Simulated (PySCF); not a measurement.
## P2 (SMILES P#P): properties at several levels of theory

```csv
quantity,value,level,conditions
dipole moment,0.00 D,"CAM-B3LYP/def2-TZVPD, PySCF",[1]
dipole moment,0.00 D,"HF/def2-TZVPD, PySCF",[1]
dipole moment,0.00 D,"M06-2X/def2-TZVPD, PySCF",[1]
dipole moment,0.00 D,"PBE/def2-TZVPD, PySCF",[1]
dipole moment,0.00 D,"r2SCAN/def2-TZVPD, PySCF",[1]
highest occupied level,-9.24 eV,"CAM-B3LYP/def2-TZVPD, PySCF",[1]
highest occupied level,-10.11 eV,"HF/def2-TZVPD, PySCF",[1]
highest occupied level,-9.00 eV,"M06-2X/def2-TZVPD, PySCF",[1]
highest occupied level,-7.12 eV,"PBE/def2-TZVPD, PySCF",[1]
highest occupied level,-7.39 eV,"r2SCAN/def2-TZVPD, PySCF",[1]
mean static polarisability,49.2 bohr³,"CAM-B3LYP/def2-TZVPD, PySCF",[1]
mean static polarisability,50.0 bohr³,"HF/def2-TZVPD, PySCF",[1]
mean static polarisability,49.3 bohr³,"M06-2X/def2-TZVPD, PySCF",[1]
mean static polarisability,49.4 bohr³,"PBE/def2-TZVPD, PySCF",[1]
mean static polarisability,49.0 bohr³,"r2SCAN/def2-TZVPD, PySCF",[1]
orbital gap,7.76 eV,"CAM-B3LYP/def2-TZVPD, PySCF",[1]
orbital gap,10.66 eV,"HF/def2-TZVPD, PySCF",[1]
orbital gap,7.31 eV,"M06-2X/def2-TZVPD, PySCF",[1]
orbital gap,3.73 eV,"PBE/def2-TZVPD, PySCF",[1]
orbital gap,4.07 eV,"r2SCAN/def2-TZVPD, PySCF",[1]
```

[1] gas phase, geometry B3LYP-D3(BJ)/def2-TZVPD.

Each value carries the errors of the level beside it; levels differ from row to row.
